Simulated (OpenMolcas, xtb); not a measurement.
**How methods differ on AlO (oxoaluminum)**

The species is AlO (2 atoms), meant as a doublet with charge 0. As SMILES, `[O]=[Al]`. Geometry: a GFN2-xTB relaxation, a rough one for these elements and not checked as a minimum.

```xyz
2

O     0.0000    0.0000    0.0000
Al    0.0000    0.0000    1.5700
```

Each level gives the dipole moment (D). The values are calculated.

```csv
level,kind,program,value (D),CPU time
GFN0-xTB,semi-empirical,xtb,8.95,–
GFN1-xTB,semi-empirical,xtb,6.26,–
GFN2-xTB,semi-empirical,xtb,4.53,–
UHF/def2-SVP,Hartree–Fock,OpenMolcas,1.80,1.6 s
UTPSS/def2-SVP,meta-GGA,OpenMolcas,3.48,9.9 s
UB3LYP/def2-SVP,global hybrid,OpenMolcas,3.57,4 s
UPBE0/def2-SVP,global hybrid,OpenMolcas,3.75,6.5 s
UPW6B95/def2-SVP,hybrid meta-GGA,OpenMolcas,3.68,2.3 s
```

The values span 1.80 to 8.95 D. CPU times are rough (shared hosts, several kinds of processor): they show what a rung costs within a factor of a few.

Hardware used for the timed runs behind this: one thread of Arm Neoverse V1 or Intel Xeon 6975P-C (Granite Rapids). The machines were shared with other jobs.
